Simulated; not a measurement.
fcc Cu was calculated with PBEsol (PAW).

Numerical settings: plane-wave cutoff 520 eV, 18×18×18 k mesh, Fermi–Dirac smearing 0.1 eV, perturbation theory, force constants from a 6×6×6 q mesh, no spin polarisation, scalar-relativistic PAW data made under PBE.

Quasi-harmonic isothermal bulk modulus against temperature at zero pressure (zero-point motion included); the last value is withheld.

| T (K) | isothermal bulk modulus (GPa) |
|---|---|
| 300 | 155.7 |
| 400 | 151.6 |
| 500 | 147.4 |
| 600 | 143.1 |
| 700 | 138.7 |
| 800 | ? |

Fit a straight line to the rows shown and predict the value at 800 K.

Means: 500 K and 147.30 GPa. Σ(T − T̄)(y − ȳ) = -4250.0 and Σ(T − T̄)² = 100000, so the slope is -0.0425 GPa/K. At 800 K: 147.30 + (-0.0425) × 300 = 134.6 GPa. The run gives 134.2 GPa.

Anharmonicity beyond the change of volume is left out, and so is the electrons' share.

The program is a code for electronic structure.
